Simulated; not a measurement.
Molecular dynamics of CH9NSi

Input file:

```yaml
crystal:
  periodic: [false, false, false]
  atoms:
    - { symbol: Si, position_ang: [-1.1006, 0.1193, 0.1884] }
    - { symbol: "N", position_ang: [0.5148, -0.79, 1.2292] }
    - { symbol: H, position_ang: [-1.2113, 0.9906, 1.3525] }
    - { symbol: H, position_ang: [-1.966, 0.8735, -0.7686] }
    - { symbol: H, position_ang: [-1.6293, -1.2267, 0.022] }
    - { symbol: H, position_ang: [0.8684, -0.2223, 0.0688] }
    - { symbol: C, position_ang: [0.6078, 0.4916, -1.1059] }
    - { symbol: H, position_ang: [0.6121, -1.794, 1.2891] }
    - { symbol: H, position_ang: [0.8972, -0.3729, 2.066] }
    - { symbol: H, position_ang: [0.618, 1.575, -1.0852] }
    - { symbol: H, position_ang: [0.1312, 0.1664, -2.0247] }
    - { symbol: H, position_ang: [1.6577, 0.1895, -1.2314] }
magnetization:
  spin_polarized: true
basis:
  gaussian: { orbitals: "6-31G*" }
hamiltonian:
  xc: b3lyp
md:
  timestep: 0.5
  n_steps: 150
  ensemble: nve
  temperature: 1000.0
  initial_velocities: maxwell_boltzmann
  seed: 369929
```

Launched with:

```bash
$ dft run input.yaml --threads 1 --pin off --max-ram 2048MiB --backend cpu --events-out ev --progress --plain --runs-dir out
```

It starts from a rough guess of a transition structure, not a stationary point.

Output, in part (one step line in 6, the closing report, with atoms numbered from 0):

```
md step     0: t =     0.00 fs  T =  1000.0 K  F+E_penalty+E_count = -10548.78258208 eV  E_kin = 1.292600 eV  conserved = -10547.48998209 eV  (26 SCF iters)
md step     6: t =     3.00 fs  T =   787.6 K  F+E_penalty+E_count = -10548.50120979 eV  E_kin = 1.018116 eV  conserved = -10547.48309386 eV  (26 SCF iters)
md step    12: t =     6.00 fs  T =  1426.1 K  F+E_penalty+E_count = -10549.34401917 eV  E_kin = 1.843390 eV  conserved = -10547.50062911 eV  (25 SCF iters)
md step    18: t =     9.00 fs  T =  1609.5 K  F+E_penalty+E_count = -10549.58919283 eV  E_kin = 2.080455 eV  conserved = -10547.50873820 eV  (26 SCF iters)
md step    24: t =    12.00 fs  T =  1169.0 K  F+E_penalty+E_count = -10548.99687713 eV  E_kin = 1.511072 eV  conserved = -10547.48580552 eV  (26 SCF iters)
md step    30: t =    15.00 fs  T =  1507.2 K  F+E_penalty+E_count = -10549.43630996 eV  E_kin = 1.948270 eV  conserved = -10547.48804041 eV  (26 SCF iters)
md step    36: t =    18.00 fs  T =  1586.1 K  F+E_penalty+E_count = -10549.53361601 eV  E_kin = 2.050235 eV  conserved = -10547.48338065 eV  (25 SCF iters)
md step    42: t =    21.00 fs  T =  1832.0 K  F+E_penalty+E_count = -10549.86125173 eV  E_kin = 2.368080 eV  conserved = -10547.49317198 eV  (26 SCF iters)
md step    48: t =    24.00 fs  T =  1442.7 K  F+E_penalty+E_count = -10549.34627223 eV  E_kin = 1.864843 eV  conserved = -10547.48142890 eV  (26 SCF iters)
md step    54: t =    27.00 fs  T =  2394.6 K  F+E_penalty+E_count = -10550.59376776 eV  E_kin = 3.095241 eV  conserved = -10547.49852719 eV  (24 SCF iters)
md step    60: t =    30.00 fs  T =  2141.7 K  F+E_penalty+E_count = -10550.26138913 eV  E_kin = 2.768385 eV  conserved = -10547.49300384 eV  (25 SCF iters)
md step    66: t =    33.00 fs  T =  1988.5 K  F+E_penalty+E_count = -10550.05842337 eV  E_kin = 2.570350 eV  conserved = -10547.48807316 eV  (26 SCF iters)
md step    72: t =    36.00 fs  T =  1815.3 K  F+E_penalty+E_count = -10549.83421266 eV  E_kin = 2.346418 eV  conserved = -10547.48779468 eV  (26 SCF iters)
md step    78: t =    39.00 fs  T =  1440.0 K  F+E_penalty+E_count = -10549.33713727 eV  E_kin = 1.861327 eV  conserved = -10547.47580994 eV  (24 SCF iters)
md step    84: t =    42.00 fs  T =  1892.8 K  F+E_penalty+E_count = -10549.93650864 eV  E_kin = 2.446630 eV  conserved = -10547.48987868 eV  (25 SCF iters)
md step    90: t =    45.00 fs  T =  1945.1 K  F+E_penalty+E_count = -10549.99882893 eV  E_kin = 2.514205 eV  conserved = -10547.48462428 eV  (25 SCF iters)
md step    96: t =    48.00 fs  T =  2021.2 K  F+E_penalty+E_count = -10550.09266997 eV  E_kin = 2.612615 eV  conserved = -10547.48005545 eV  (24 SCF iters)
md step   102: t =    51.00 fs  T =  2371.9 K  F+E_penalty+E_count = -10550.55924597 eV  E_kin = 3.065856 eV  conserved = -10547.49339001 eV  (26 SCF iters)
md step   108: t =    54.00 fs  T =  2020.2 K  F+E_penalty+E_count = -10550.09535581 eV  E_kin = 2.611275 eV  conserved = -10547.48408049 eV  (26 SCF iters)
md step   114: t =    57.00 fs  T =  2254.7 K  F+E_penalty+E_count = -10550.40805493 eV  E_kin = 2.914400 eV  conserved = -10547.49365542 eV  (26 SCF iters)
md step   120: t =    60.00 fs  T =  2305.4 K  F+E_penalty+E_count = -10550.47793599 eV  E_kin = 2.979947 eV  conserved = -10547.49798879 eV  (25 SCF iters)
md step   126: t =    63.00 fs  T =  1580.6 K  F+E_penalty+E_count = -10549.52581211 eV  E_kin = 2.043091 eV  conserved = -10547.48272124 eV  (27 SCF iters)
md step   132: t =    66.00 fs  T =  2154.9 K  F+E_penalty+E_count = -10550.27957695 eV  E_kin = 2.785479 eV  conserved = -10547.49409790 eV  (26 SCF iters)
md step   138: t =    69.00 fs  T =  2016.8 K  F+E_penalty+E_count = -10550.09019919 eV  E_kin = 2.606865 eV  conserved = -10547.48333381 eV  (26 SCF iters)
md step   144: t =    72.00 fs  T =  2073.8 K  F+E_penalty+E_count = -10550.16733761 eV  E_kin = 2.680570 eV  conserved = -10547.48676798 eV  (26 SCF iters)
md step   150: t =    75.00 fs  T =  2072.4 K  F+E_penalty+E_count = -10550.16442959 eV  E_kin = 2.678820 eV  conserved = -10547.48560914 eV  (26 SCF iters)
Total energy: -10550.16467812 eV, -387.7114007626 hartree
Atom 0 at    -1.484561     0.328823    -0.307293 Å, force     1.596644     1.311050    -1.910657 eV/Å
Atom 1 at     1.651955    -1.419345     2.371791 Å, force     1.816467     0.149219     0.676305 eV/Å
Atom 2 at    -1.439871     1.208164     0.908712 Å, force     0.042681    -0.560550     0.077796 eV/Å
Atom 3 at    -2.765358     0.636911    -0.993817 Å, force    -0.064081     0.082605    -0.014878 eV/Å
Atom 4 at    -1.393866    -1.108892    -0.244293 Å, force    -0.151558    -0.875442     0.754646 eV/Å
Atom 5 at     1.761368    -2.304949     3.040838 Å, force    -0.649910     3.109533    -1.701186 eV/Å
Atom 6 at     0.122601     0.785717    -1.506014 Å, force    -1.319511     1.769338     1.153887 eV/Å
Atom 7 at     0.713212    -0.880769     2.388441 Å, force     2.515096    -1.209932     0.655102 eV/Å
Atom 8 at     2.605883    -0.779388     2.377416 Å, force    -3.702287    -2.023435     0.366398 eV/Å
Atom 9 at     0.874963    -0.023387    -1.485484 Å, force    -0.314509     0.454393    -0.152369 eV/Å
Atom 10 at     0.539347     1.771951    -1.067116 Å, force    -0.234448    -1.592270    -0.681259 eV/Å
Atom 11 at    -0.239977     1.062361    -2.534777 Å, force     0.465417    -0.614509     0.776215 eV/Å
Dipole moment:     0.079172     0.082263     0.258725 e Å
```

All steps were run. The conserved energy stayed within 1.7 meV per atom of its start (net change 0.36 meV per atom), so there is no drift, though single steps change it by up to 24 meV in the whole system, a sign of fast motions only just resolved. The kinetic energy rose, since the run started high on the potential surface and went downhill. It ends in pieces (CH6Si + H3N), so much of that is their flight and rotation, not heat. A run of 0.075 ps of so small a system gives no equilibrium averages. The orbitals were unrestricted but ended closed-shell.

The planned step would form Si1–C7, N2–H6 and break Si1–N2, H6–C7. These pairs go: Si1–C7 2.18 → 2.06 Å, N2–H6 1.34 → 1.12 Å, Si1–N2 2.13 → 4.48 Å, H6–C7 1.40 → 5.74 Å. In the last frame they stand as after the step (other bonds may differ from the relaxed reactants and products). It ends as CH6Si + H3N. Pairs count as bonded within 1.25 times the sum of covalent radii (0.12 Å more for H–H).

Last frame:

```xyz
12
Properties=species:S:1:pos:R:3
Si -1.485 0.329 -0.307
N 1.652 -1.419 2.372
H -1.440 1.208 0.909
H -2.765 0.637 -0.994
H -1.394 -1.109 -0.244
H 1.761 -2.305 3.041
C 0.123 0.786 -1.506
H 0.713 -0.881 2.388
H 2.606 -0.779 2.377
H 0.875 -0.023 -1.486
H 0.539 1.772 -1.067
H -0.240 1.062 -2.535
```

The run took 7.9 min on 1 thread of Arm Neoverse V2, with other jobs on the host, peak memory 0.17 GiB.
